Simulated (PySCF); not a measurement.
**BP2H7: core binding energies at several levels of theory**

How much do the core binding energies of BP2H7 (`P[BH2-][PH3+]`) depend on the level of theory, and what does each level cost?

Programs: PySCF 2.14.0, with density-fitted response routines of our own. Each step states its level of theory. These are calculated values for one molecule in the gas phase, unless marked as measured. Atoms are numbered from 0 throughout.

## 1. The starting structure

10 atoms, charge 0, multiplicity 1; geometry from: GFN2-xTB. The atoms were then displaced at random by about 0.01 Å, so the start is not that level's minimum.

Bonds of the start (Å): P0–B1 1.99, B1–P2 1.93, P0–H3 1.38, P0–H4 1.41, B1–H5 1.18, B1–H6 1.19, P2–H7 1.36, P2–H8 1.38, P2–H9 1.40.

## 2. Relaxing the molecule at PBE0-D3(BJ)/def2-SVP

What the job is given:

```
{"job": {"xc": "PBE0", "basis": "def2-SVP", "d3": "d3bj", "grid": 1, "shake": 0.01, "kind": "geom"}, "charge": 0, "multiplicity": 1}
P      1.534730     0.636040     0.588560
B      0.306860    -0.769120    -0.104860
P     -1.311140     0.027930     0.589970
H      2.755650     0.105940     0.209570
H      1.476500     1.475580    -0.545990
H      0.228740    -0.842880    -1.283550
H      0.476950    -1.789420     0.481750
H     -2.576530    -0.440320     0.459230
H     -1.540590     1.342450     0.240810
H     -1.300730     0.232880     1.972220
```

Launch:

```
OMP_NUM_THREADS=1 python probes_run.py task.json out
```

This one command runs all jobs of the session in turn.

Output:

```text
step   0  E = -711.20466812  max force = 0.028884
step   1  E = -711.21137009  max force = 0.009015
step   2  E = -711.21193388  max force = 0.001716
step   3  E = -711.21211617  max force = 0.001858
step   4  E = -711.21221980  max force = 0.001964
step   5  E = -711.21225257  max force = 0.000704
step   6  E = -711.21226015  max force = 0.000136
optimisation converged
```

Wall time 15 s (1 thread of Arm Neoverse V1, shared host); peak memory 0.37 GiB.

Step by step:

| step | energy from step 0 (eV) | largest force component (eV/Å) |
| --- | --- | --- |
| 0 | 0.0000 | 1.4853 |
| 1 | -0.1824 | 0.4636 |
| 2 | -0.1977 | 0.0882 |
| 3 | -0.2027 | 0.0955 |
| 4 | -0.2055 | 0.1010 |
| 5 | -0.2064 | 0.0362 |
| 6 | -0.2066 | 0.0070 |

Close pairs (by a distance rule), those that changed most:

| bond | before (Å) | after (Å) | change (Å) |
| --- | --- | --- | --- |
| P2–H7 | 1.356 | 1.417 | +0.062 |
| P0–H3 | 1.384 | 1.426 | +0.043 |
| P2–H8 | 1.379 | 1.417 | +0.038 |
| B1–H5 | 1.184 | 1.218 | +0.035 |
| B1–H6 | 1.189 | 1.222 | +0.033 |
| P2–H9 | 1.397 | 1.415 | +0.018 |
| P0–H4 | 1.413 | 1.430 | +0.017 |
| P0–B1 | 1.991 | 1.981 | -0.009 |

The next job starts from the end point, and lists it.

| at the end point | value |
| --- | --- |
| point group (found at 0.08 Å tolerance) | C1 |
| rotational constants (GHz, main isotopes) | 17.866, 2.812, 2.591 |
| dipole moment (D) | 4.41 |

## 3. Core-electron binding energies: SCAN, X2C

What the job is given:

```
{"job": {"kind": "xps"}, "charge": 0, "multiplicity": 1}
P      1.817428     0.701851     0.415890
B      0.418764    -0.563450    -0.190746
P     -1.234321     0.112057     0.535588
H      2.919044    -0.065880    -0.065686
H      1.815897     1.582892    -0.710380
H      0.212220    -0.675569    -1.386323
H      0.530634    -1.629345     0.395572
H     -2.418165    -0.626048     0.286421
H     -1.657480     1.404178     0.136109
H     -1.295445     0.252357     1.942781
```

Level: delta-SCF UKS SCAN, pcX-2 on the ionised atom, pcseg-1 elsewhere, spin-free X2C.

Output:

```text
ground state, core basis on atom 0 (P), 127 functions
  cycle   1  E = -713.28083615  |g| = 3.56e-01
  cycle   2  E = -713.23491654  |g| = 4.96e-01
  cycle   3  E = -713.32986746  |g| = 4.74e-02
  cycle   4  E = -713.33043357  |g| = 2.02e-02
  cycle   5  E = -713.33054886  |g| = 5.13e-03
  cycle   6  E = -713.33055312  |g| = 1.41e-03
  cycle   7  E = -713.33055484  |g| = 3.78e-04
  E(ground) = -713.34413544 Eh
hole in P 1s of atom 0
  cycle   1  E = -633.20831271  |g| = 4.72e+00
  cycle   2  E = -633.52586031  |g| = 2.10e+00
  cycle   3  E = -634.04982277  |g| = 7.36e-01
  cycle   4  E = -634.31701416  |g| = 2.59e-01
  cycle   5  E = -634.35742852  |g| = 5.30e-02
  cycle   6  E = -634.35878502  |g| = 2.31e-02
  cycle   7  E = -634.35907819  |g| = 8.75e-03
  cycle   8  E = -634.35912304  |g| = 2.57e-03
  cycle   9  E = -634.35912715  |g| = 4.20e-04
  E(ion) = -634.37348153 Eh   <S^2> = 0.7520   hole on atom = 1.000   binding energy = 2148.901 eV
hole in P 2p of atom 0
  cycle   1  E = -707.94597531  |g| = 1.38e+00
  cycle   2  E = -707.89670355  |g| = 1.14e+00
  cycle   3  E = -708.30627125  |g| = 2.20e-01
  cycle   4  E = -708.33359395  |g| = 8.28e-02
  cycle   5  E = -708.33763981  |g| = 2.61e-02
  cycle   6  E = -708.33799832  |g| = 1.11e-02
  cycle   7  E = -708.33806909  |g| = 4.15e-03
  cycle   8  E = -708.33807972  |g| = 8.96e-04
  cycle   9  E = -708.33808088  |g| = 5.23e-04
  cycle  10  E = -708.33808068  |g| = 1.77e-04
  E(ion) = -708.36244582 Eh   <S^2> = 0.7535   hole on atom = 1.002   binding energy = 135.559 eV
  2p3/2 = 135.338 eV   2p1/2 = 136.231 eV
ground state, core basis on atom 1 (B), 116 functions
  cycle   1  E = -713.20763945  |g| = 5.93e-02
  cycle   2  E = -713.20729509  |g| = 5.01e-02
  cycle   3  E = -713.20811611  |g| = 1.51e-02
  cycle   4  E = -713.20819514  |g| = 4.16e-03
  cycle   5  E = -713.20820123  |g| = 7.27e-04
  cycle   6  E = -713.20820021  |g| = 1.02e-04
  E(ground) = -713.25379111 Eh
hole in B 1s of atom 1
  cycle   1  E = -705.63663657  |g| = 1.18e+00
  cycle   2  E = -704.79716837  |g| = 1.62e+00
  cycle   3  E = -706.02144660  |g| = 2.86e-01
  cycle   4  E = -706.06730252  |g| = 9.43e-02
  cycle   5  E = -706.07311174  |g| = 1.52e-02
  cycle   6  E = -706.07325666  |g| = 7.20e-03
  cycle   7  E = -706.07330656  |g| = 3.36e-03
  cycle   8  E = -706.07331743  |g| = 1.60e-03
  cycle   9  E = -706.07332214  |g| = 5.96e-04
  cycle  10  E = -706.07332208  |g| = 1.91e-04
  E(ion) = -706.12056788 Eh   <S^2> = 0.7783   hole on atom = 1.000   binding energy = 194.105 eV
ground state, core basis on atom 2 (P), 127 functions
  cycle   1  E = -713.33193377  |g| = 3.40e-01
  cycle   2  E = -713.33185106  |g| = 3.17e-02
  cycle   3  E = -713.33152430  |g| = 4.25e-02
  cycle   4  E = -713.33215687  |g| = 3.56e-03
  cycle   5  E = -713.33216210  |g| = 1.28e-03
  cycle   6  E = -713.33215939  |g| = 1.08e-04
  E(ground) = -713.34608500 Eh
hole in P 1s of atom 2
  cycle   1  E = -633.10624194  |g| = 4.72e+00
  cycle   2  E = -630.75012806  |g| = 2.81e+00
  cycle   3  E = -624.17972868  |g| = 2.50e+00
  cycle   4  E = -632.97523247  |g| = 9.13e-01
  cycle   5  E = -634.00592055  |g| = 5.35e-01
  cycle   6  E = -634.18643687  |g| = 2.51e-01
  cycle   7  E = -634.22992651  |g| = 1.32e-01
  cycle   8  E = -634.24489875  |g| = 3.96e-02
  cycle   9  E = -634.24609840  |g| = 1.52e-02
  cycle  10  E = -634.24625668  |g| = 5.02e-03
  cycle  11  E = -634.24627406  |g| = 1.13e-03
  cycle  12  E = -634.24627600  |g| = 2.72e-04
  E(ion) = -634.26084823 Eh   <S^2> = 0.7520   hole on atom = 1.000   binding energy = 2152.019 eV
hole in P 2p of atom 2
  cycle   1  E = -707.84371975  |g| = 1.38e+00
  cycle   2  E = -705.65918096  |g| = 1.96e+00
  cycle   3  E = -707.91556971  |g| = 6.04e-01
  cycle   4  E = -708.21898963  |g| = 1.15e-01
  cycle   5  E = -708.22261049  |g| = 7.82e-02
  cycle   6  E = -708.22694129  |g| = 2.00e-02
  cycle   7  E = -708.22721623  |g| = 4.70e-03
  cycle   8  E = -708.22723163  |g| = 1.83e-03
  cycle   9  E = -708.22723493  |g| = 7.22e-04
  cycle  10  E = -708.22723483  |g| = 4.73e-04
  E(ion) = -708.25181463 Eh   <S^2> = 0.7534   hole on atom = 1.002   binding energy = 138.622 eV
  2p3/2 = 138.396 eV   2p1/2 = 139.288 eV
```

Wall time 18 s (1 thread of Arm Neoverse V1, shared host); peak memory 0.4 GiB.

Binding energies by hole, beside the orbital energy of the ground state; the difference holds orbital relaxation and, for a density functional, its self-interaction error:

| hole | stands for | environment | ΔSCF (eV; 2p as the shell's mean) | −ε (eV) | ⟨S²⟩ |
| --- | --- | --- | --- | --- | --- |
| P1s on P0 | P0 | phosphorus bonded to B, 2 H | 2148.90 | 2091.7 | 0.752 |
| P2p on P0 | P0 | phosphorus bonded to B, 2 H | 135.64 | 124.7 | 0.753 |
| B1s on B1 | B1 | boron bonded to 2 P, 2 H | 194.10 | 179.1 | 0.778 |
| P1s on P2 | P2 | phosphorus bonded to B, 3 H | 2152.02 | 2094.6 | 0.752 |
| P2p on P2 | P2 | phosphorus bonded to B, 3 H | 138.69 | 127.5 | 0.753 |

With the spin-orbit splitting: P0 2p3/2 135.34, 2p1/2 136.23 eV; P2 2p3/2 138.40, 2p1/2 139.29 eV. The table gives each 2p level as the mean over the whole 2p shell (two parts 2p3/2, one part 2p1/2), which differs a little from the single hole in the log.

## 4. Core-electron binding energies: B3LYP, X2C

Settings changed since step 3:

```diff
@@ -1,2 +1,2 @@
-{"job": {"kind": "xps"}, "charge": 0, "multiplicity": 1}
+{"job": {"kind": "xps", "xc": "B3LYP"}, "charge": 0, "multiplicity": 1}
 P      1.817428     0.701851     0.415890
```

With the program's defaults for keys left out, this is: delta-SCF UKS B3LYP, pcX-2 on the ionised atom, pcseg-1 elsewhere, spin-free X2C.

Output:

```text
ground state, core basis on atom 0 (P), 127 functions
  cycle   1  E = -713.30913823  |g| = 3.31e-01
  cycle   2  E = -713.29325721  |g| = 3.96e-01
  cycle   3  E = -713.35282513  |g| = 3.59e-02
  cycle   4  E = -713.35313009  |g| = 1.33e-02
  cycle   5  E = -713.35317846  |g| = 3.94e-03
  cycle   6  E = -713.35318258  |g| = 6.35e-04
  cycle   7  E = -713.35318289  |g| = 1.21e-04
  E(ground) = -713.35282587 Eh
hole in P 1s of atom 0
  cycle   1  E = -633.30236832  |g| = 4.76e+00
  cycle   2  E = -633.70009465  |g| = 2.06e+00
  cycle   3  E = -634.24782662  |g| = 6.21e-01
  cycle   4  E = -634.42111436  |g| = 2.03e-01
  cycle   5  E = -634.44598473  |g| = 2.53e-02
  cycle   6  E = -634.44632766  |g| = 9.77e-03
  cycle   7  E = -634.44638624  |g| = 2.67e-03
  cycle   8  E = -634.44639071  |g| = 2.84e-04
  E(ion) = -634.44613414 Eh   <S^2> = 0.7517   hole on atom = 1.000   binding energy = 2147.160 eV
hole in P 2p of atom 0
  cycle   1  E = -707.99436021  |g| = 1.37e+00
  cycle   2  E = -708.01472112  |g| = 1.07e+00
  cycle   3  E = -708.36324370  |g| = 1.45e-01
  cycle   4  E = -708.37528168  |g| = 5.66e-02
  cycle   5  E = -708.37723555  |g| = 1.16e-02
  cycle   6  E = -708.37731312  |g| = 2.39e-03
  cycle   7  E = -708.37731566  |g| = 6.47e-04
  cycle   8  E = -708.37731696  |g| = 1.78e-04
  E(ion) = -708.37708307 Eh   <S^2> = 0.7523   hole on atom = 1.002   binding energy = 135.397 eV
  2p3/2 = 135.173 eV   2p1/2 = 136.059 eV
ground state, core basis on atom 1 (B), 116 functions
  cycle   1  E = -713.25135046  |g| = 3.44e-02
  cycle   2  E = -713.25135506  |g| = 1.53e-02
  cycle   3  E = -713.25140515  |g| = 9.19e-03
  cycle   4  E = -713.25143717  |g| = 1.22e-03
  cycle   5  E = -713.25143818  |g| = 2.15e-04
  E(ground) = -713.25111893 Eh
hole in B 1s of atom 1
  cycle   1  E = -705.66642627  |g| = 1.18e+00
  cycle   2  E = -705.05039686  |g| = 1.50e+00
  cycle   3  E = -706.07547052  |g| = 2.46e-01
  cycle   4  E = -706.10913146  |g| = 6.04e-02
  cycle   5  E = -706.11142230  |g| = 9.07e-03
  cycle   6  E = -706.11148320  |g| = 2.61e-03
  cycle   7  E = -706.11148750  |g| = 1.07e-03
  cycle   8  E = -706.11148932  |g| = 3.42e-04
  E(ion) = -706.11124775 Eh   <S^2> = 0.7610   hole on atom = 1.000   binding energy = 194.286 eV
ground state, core basis on atom 2 (P), 127 functions
  cycle   1  E = -713.35484374  |g| = 1.93e-01
  cycle   2  E = -713.35495447  |g| = 3.74e-02
  cycle   3  E = -713.35500420  |g| = 2.03e-02
  cycle   4  E = -713.35506421  |g| = 3.25e-03
  cycle   5  E = -713.35506727  |g| = 2.29e-04
  E(ground) = -713.35495768 Eh
hole in P 1s of atom 2
  cycle   1  E = -633.19758037  |g| = 4.76e+00
  cycle   2  E = -631.56939249  |g| = 2.66e+00
  cycle   3  E = -627.43830250  |g| = 2.57e+00
  cycle   4  E = -634.28654018  |g| = 2.87e-01
  cycle   5  E = -634.31483351  |g| = 1.58e-01
  cycle   6  E = -634.33193470  |g| = 2.20e-02
  cycle   7  E = -634.33220692  |g| = 9.40e-03
  cycle   8  E = -634.33226959  |g| = 1.89e-03
  cycle   9  E = -634.33227286  |g| = 4.13e-04
  E(ion) = -634.33212836 Eh   <S^2> = 0.7517   hole on atom = 1.000   binding energy = 2150.321 eV
hole in P 2p of atom 2
  cycle   1  E = -707.88971899  |g| = 1.37e+00
  cycle   2  E = -706.32047231  |g| = 1.77e+00
  cycle   3  E = -708.03466934  |g| = 5.22e-01
  cycle   4  E = -708.26079900  |g| = 7.83e-02
  cycle   5  E = -708.26397983  |g| = 4.91e-02
  cycle   6  E = -708.26565391  |g| = 1.06e-02
  cycle   7  E = -708.26573377  |g| = 1.84e-03
  cycle   8  E = -708.26573704  |g| = 7.98e-04
  cycle   9  E = -708.26573639  |g| = 2.88e-04
  E(ion) = -708.26566226 Eh   <S^2> = 0.7522   hole on atom = 1.002   binding energy = 138.487 eV
  2p3/2 = 138.253 eV   2p1/2 = 139.139 eV
```

It took 18 s on 1 thread of Arm Neoverse V1, shared host; peak memory 0.46 GiB.

Binding energies by hole, beside the orbital energy of the ground state; the difference holds orbital relaxation and, for a density functional, its self-interaction error:

| hole | stands for | environment | ΔSCF (eV; 2p as the shell's mean) | −ε (eV) | ⟨S²⟩ |
| --- | --- | --- | --- | --- | --- |
| P1s on P0 | P0 | phosphorus bonded to B, 2 H | 2147.16 | 2101.2 | 0.752 |
| P2p on P0 | P0 | phosphorus bonded to B, 2 H | 135.47 | 127.0 | 0.752 |
| B1s on B1 | B1 | boron bonded to 2 P, 2 H | 194.29 | 182.7 | 0.761 |
| P1s on P2 | P2 | phosphorus bonded to B, 3 H | 2150.32 | 2104.1 | 0.752 |
| P2p on P2 | P2 | phosphorus bonded to B, 3 H | 138.55 | 129.8 | 0.752 |

With the spin-orbit splitting: P0 2p3/2 135.17, 2p1/2 136.06 eV; P2 2p3/2 138.25, 2p1/2 139.14 eV. The table gives each 2p level as the mean over the whole 2p shell (two parts 2p3/2, one part 2p1/2), which differs a little from the single hole in the log.

## 5. X-ray photoelectron lines: PBE0, X2C

Settings changed since step 4:

```diff
@@ -1,2 +1,2 @@
-{"job": {"kind": "xps", "xc": "B3LYP"}, "charge": 0, "multiplicity": 1}
+{"job": {"kind": "xps", "xc": "PBE0"}, "charge": 0, "multiplicity": 1}
 P      1.817428     0.701851     0.415890
```

Method: delta-SCF UKS PBE0, pcX-2 on the ionised atom, pcseg-1 elsewhere, spin-free X2C.

Output:

```text
ground state, core basis on atom 0 (P), 127 functions
  cycle   1  E = -712.95982088  |g| = 3.15e-01
  cycle   2  E = -712.95494198  |g| = 3.43e-01
  cycle   3  E = -712.99919023  |g| = 3.35e-02
  cycle   4  E = -712.99946345  |g| = 1.14e-02
  cycle   5  E = -712.99949965  |g| = 3.40e-03
  cycle   6  E = -712.99950189  |g| = 5.17e-04
  cycle   7  E = -712.99950292  |g| = 1.02e-04
  E(ground) = -712.99914362 Eh
hole in P 1s of atom 0
  cycle   1  E = -632.97522138  |g| = 4.76e+00
  cycle   2  E = -633.48275628  |g| = 1.93e+00
  cycle   3  E = -633.97296058  |g| = 5.37e-01
  cycle   4  E = -634.10193422  |g| = 1.68e-01
  cycle   5  E = -634.11900327  |g| = 2.03e-02
  cycle   6  E = -634.11923126  |g| = 7.13e-03
  cycle   7  E = -634.11926217  |g| = 2.00e-03
  cycle   8  E = -634.11926473  |g| = 2.80e-04
  E(ion) = -634.11901881 Eh   <S^2> = 0.7518   hole on atom = 1.000   binding energy = 2146.438 eV
hole in P 2p of atom 0
  cycle   1  E = -707.65007443  |g| = 1.36e+00
  cycle   2  E = -707.72751468  |g| = 9.91e-01
  cycle   3  E = -708.02177614  |g| = 1.28e-01
  cycle   4  E = -708.03117455  |g| = 4.85e-02
  cycle   5  E = -708.03261344  |g| = 9.43e-03
  cycle   6  E = -708.03266309  |g| = 2.03e-03
  cycle   7  E = -708.03266615  |g| = 6.58e-04
  cycle   8  E = -708.03266705  |g| = 1.85e-04
  E(ion) = -708.03243722 Eh   <S^2> = 0.7527   hole on atom = 1.002   binding energy = 135.151 eV
  2p3/2 = 134.925 eV   2p1/2 = 135.808 eV
ground state, core basis on atom 1 (B), 116 functions
  cycle   1  E = -712.89816948  |g| = 4.57e-02
  cycle   2  E = -712.89818432  |g| = 1.23e-02
  cycle   3  E = -712.89819891  |g| = 1.00e-02
  cycle   4  E = -712.89823528  |g| = 1.02e-03
  cycle   5  E = -712.89823597  |g| = 1.57e-04
  E(ground) = -712.89791444 Eh
hole in B 1s of atom 1
  cycle   1  E = -705.33757428  |g| = 1.18e+00
  cycle   2  E = -704.86808883  |g| = 1.38e+00
  cycle   3  E = -705.74643338  |g| = 2.39e-01
  cycle   4  E = -705.77900286  |g| = 5.17e-02
  cycle   5  E = -705.78070296  |g| = 7.59e-03
  cycle   6  E = -705.78074831  |g| = 2.45e-03
  cycle   7  E = -705.78075569  |g| = 1.19e-03
  cycle   8  E = -705.78075809  |g| = 3.98e-04
  E(ion) = -705.78051206 Eh   <S^2> = 0.7664   hole on atom = 1.000   binding energy = 193.674 eV
ground state, core basis on atom 2 (P), 127 functions
  cycle   1  E = -713.00088164  |g| = 2.42e-01
  cycle   2  E = -713.00095771  |g| = 2.74e-02
  cycle   3  E = -713.00097247  |g| = 1.74e-02
  cycle   4  E = -713.00102785  |g| = 3.10e-03
  cycle   5  E = -713.00103124  |g| = 4.25e-04
  E(ground) = -713.00091297 Eh
hole in P 1s of atom 2
  cycle   1  E = -632.87126389  |g| = 4.76e+00
  cycle   2  E = -631.63954466  |g| = 2.47e+00
  cycle   3  E = -632.60062417  |g| = 1.39e+00
  cycle   4  E = -633.99318753  |g| = 1.13e-01
  cycle   5  E = -634.00185513  |g| = 6.45e-02
  cycle   6  E = -634.00499680  |g| = 1.97e-02
  cycle   7  E = -634.00523257  |g| = 4.36e-03
  cycle   8  E = -634.00524675  |g| = 1.59e-03
  cycle   9  E = -634.00524821  |g| = 4.24e-04
  E(ion) = -634.00509400 Eh   <S^2> = 0.7518   hole on atom = 1.000   binding energy = 2149.586 eV
hole in P 2p of atom 2
  cycle   1  E = -707.54598088  |g| = 1.37e+00
  cycle   2  E = -706.39000511  |g| = 1.61e+00
  cycle   3  E = -707.73938442  |g| = 4.64e-01
  cycle   4  E = -707.91737369  |g| = 7.00e-02
  cycle   5  E = -707.91994111  |g| = 3.86e-02
  cycle   6  E = -707.92095382  |g| = 9.07e-03
  cycle   7  E = -707.92101109  |g| = 1.83e-03
  cycle   8  E = -707.92101381  |g| = 8.17e-04
  cycle   9  E = -707.92101507  |g| = 2.75e-04
  E(ion) = -707.92092807 Eh   <S^2> = 0.7525   hole on atom = 1.002   binding energy = 138.233 eV
  2p3/2 = 137.998 eV   2p1/2 = 138.880 eV
```

Wall time 17 s (1 thread of Arm Neoverse V1, shared host); peak memory 0.46 GiB.

The holes in one table. −ε is the ground-state orbital energy:

| hole | stands for | environment | ΔSCF (eV; 2p as the shell's mean) | −ε (eV) | ⟨S²⟩ |
| --- | --- | --- | --- | --- | --- |
| P1s on P0 | P0 | phosphorus bonded to B, 2 H | 2146.44 | 2105.4 | 0.752 |
| P2p on P0 | P0 | phosphorus bonded to B, 2 H | 135.22 | 127.9 | 0.753 |
| B1s on B1 | B1 | boron bonded to 2 P, 2 H | 193.67 | 183.6 | 0.766 |
| P1s on P2 | P2 | phosphorus bonded to B, 3 H | 2149.59 | 2108.3 | 0.752 |
| P2p on P2 | P2 | phosphorus bonded to B, 3 H | 138.29 | 130.8 | 0.753 |

With the spin-orbit splitting: P0 2p3/2 134.92, 2p1/2 135.81 eV; P2 2p3/2 138.00, 2p1/2 138.88 eV. The table gives each 2p level as the mean over the whole 2p shell (two parts 2p3/2, one part 2p1/2), which differs a little from the single hole in the log.

(Continued in part 2 of 3.)
